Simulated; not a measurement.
Consider the substitution at a C–C bond: `CCC(C)S` + CH₃SH → `CSC(C)S` + `CC`.

Computed with an electronic-structure code on PBE0-D4/def2-TZVP structures; ΔE is electronic, products minus reactants. CBS: MP2 limit from def2 TZ/QZ plus the TZ coupled-cluster correction, frozen cores. This one scheme is used for every species. One conformer a species, not always the lowest.

```
  species  HF/def2-TZVPP energy (Eh)
`CCC(C)S`                 -554.89824
    CH₃SH                 -437.75225
`CSC(C)S`                 -913.38365
     `CC`                  -79.26175
```

(1) Work out ΔE.

Largest T1 diagnostic among the species: 0.010.

## Answers

(1) ΔE = (-913.38365) + (-79.26175) − (-554.89824) − (-437.75225) = 0.00509 Eh = +3.2 kcal/mol. CCSD(T)/CBS gives +1.6 kcal/mol.

From PBE to PBE0 (25 % exact exchange), in def2-TZVPP and without D4, ΔE moves by +1.0 kcal/mol. In def2-TZVPP, CCSD(T) changes the Hartree–Fock value by −0.9 kcal/mol (the triples alone add −0.6 kcal/mol) and MP2 changes it by −1.9 kcal/mol.

Wall-clock times of runs on species here: CCSD(T)/def2-TZVPP single point (4 runs), 1.4 s to 7.5 min each. They ran on 2 to 4 threads of various Arm Neoverse and Intel Xeon processors (where recorded). Some shared hosts; development build.
